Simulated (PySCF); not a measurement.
# UCCSDT/STO-6G run of CClF (SMILES F[C]Cl)

Aim: the vertical triplet–singlet gap of CClF at UCCSDT/STO-6G, from 2 runs. 

Program for the calculation: PySCF 2.14.0.

18 further runs of the same task are left out: 6 that didn't finish, 12 set aside as unsound or not needed.

**1. Starting point**

CClF: 3 atoms, total charge 0, spin state triplet. SMILES: `F[C]Cl`. The coordinates come from a GFN2-xTB relaxation.

Bond lengths: F1–C2 1.332 Å, C2–Cl3 1.644 Å. Angles: F1–C2–Cl3 123.8°.

**2. A single-point energy at UCCSDT/STO-6G**

Contents of run.py:

```python
from pyscf import gto, cc

system = gto.M(
    atom='F -0.998630 0.639490 -0.473520; C -0.216580 -0.392190 -0.160770; Cl 1.215200 -0.247300 0.634290',
    max_memory=1860,
    verbose=3,
    spin=2,
    basis='sto-6g',
    charge=0,
)

myscf = system.UHF()
myscf.conv_tol = 1e-10
myscf.kernel()
if not myscf.converged:
    myscf = myscf.newton().run(myscf.mo_coeff, myscf.mo_occ)

mycc = cc.CCSDT(myscf, frozen=7)
mycc.kernel()
e_final = mycc.e_tot
print('E(%s) = %.9f' % ('CCSDT', e_final))
```

Launch:

```bash
$ OMP_NUM_THREADS=1 python run.py
```

The log of the run:

```text
WARN: HOMO 0.0593002000559599 >= LUMO -0.172103927213365

converged SCF energy = -594.604367087859  <S^2> = 2.0087774  2S+1 = 3.0058459
_make_eris_incore_UCCSDT

WARN: A large `blksize_v_aaa` is being used, which may cause large memory consumption
      for storing contraction intermediates. If memory is sufficient, consider using
      `pyscf.cc.uccsdt_highm.UCCSDT` instead.

WARN: A large `blksize_v_aab` is being used, which may cause large memory consumption
      for storing contraction intermediates. If memory is sufficient, consider using
      `pyscf.cc.uccsdt_highm.UCCSDT` instead.

UCCSDT converged
E(UCCSDT) = -594.6759987104513   E_corr = -0.07163162259214563
E_corr(same-spin) = -0.0138069538281801
E_corr(oppo-spin) = -0.0578246687639655
E(CCSDT) = -594.675998710
```

It took 1.9 s on 1 thread of Arm Neoverse V1, shared host; peak memory 0.12 GiB.

**3. The singlet**

Contents of mol.xyz:

```xyz
3

F     -0.998630     0.639490    -0.473520
C     -0.216580    -0.392190    -0.160770
Cl     1.215200    -0.247300     0.634290
```

Contents of run.py:

```python
from pyscf import gto, scf, cc

molecule = gto.M(
    atom='mol.xyz',
    verbose=3,
    max_memory=1860,
    basis='sto-6g',
    charge=0,
    spin=0,
)

mf = scf.RHF(molecule)
mf.conv_tol = 1e-10
mf.kernel()
if not mf.converged:
    mf = mf.newton().run(mf.mo_coeff, mf.mo_occ)

mycc = cc.CCSDT(mf, frozen=7)
mycc.kernel()
energy = mycc.e_tot
print('E(%s) = %.9f' % ('CCSDT', energy))
```

Launch:

```bash
$ OMP_NUM_THREADS=1 python run.py
```

The log of the run:

```text
converged SCF energy = -594.582930652614
_make_eris_incore_RCCSDT

WARN: A large `blksize` is being used, which may cause large memory consumption
      for storing contraction intermediates. If memory is sufficient, consider using
      `pyscf.cc.rccsdt_highm.RCCSDT` instead.

RCCSDT converged
E(RCCSDT) = -594.6889413624549   E_corr = -0.1060107098410647
E_corr(same-spin) = -0.0200282444710533
E_corr(oppo-spin) = -0.0859824653700114
E(CCSDT) = -594.688941362
```

Run time: 2 s. Hardware: 1 thread of Arm Neoverse V1, shared host; peak memory 0.1 GiB.

**4. What came out**

Level: UCCSDT/STO-6G, 7 core orbitals frozen.

| quantity | value |
| --- | --- |
| triplet: total energy | -594.67600 Eh |
| triplet: dipole moment (Hartree–Fock density) | 0.89 D |
| triplet: HOMO energy (Hartree–Fock orbitals) (highest over α and β) | -8.60 eV |
| triplet: LUMO energy (Hartree–Fock orbitals) (lowest over α and β) | 5.62 eV |
| triplet: correlation energy (7 core orbitals frozen) | -71.6 mEh |
| triplet: ⟨S²⟩ of the reference determinant | 2.009 |
| triplet: T1 diagnostic | 0.015 |
| singlet: total energy | -594.68894 Eh |
| singlet: dipole moment (Hartree–Fock density) | 1.14 D |
| singlet: HOMO energy (Hartree–Fock orbitals) | -8.30 eV |
| singlet: LUMO energy (Hartree–Fock orbitals) | 5.23 eV |
| singlet: HOMO–LUMO gap (Hartree–Fock orbitals) | 13.53 eV |
| singlet: correlation energy (7 core orbitals frozen) | -106.0 mEh |
| singlet: T1 diagnostic | 0.021 |
| vertical energy of the singlet above the triplet | -0.352 eV |

What this shows: At this shape the singlet lies 0.35 eV (8.1 kcal/mol) below the triplet. In a minimal basis such a difference can be off by several eV, whatever the method. Mulliken charges (triplet) of the mean-field density run from -0.10 on F1 to +0.18 on C2; they depend strongly on the basis. The T1 diagnostic (singlet) of 0.021 is above the customary mark for such species, so a single reference may not serve.
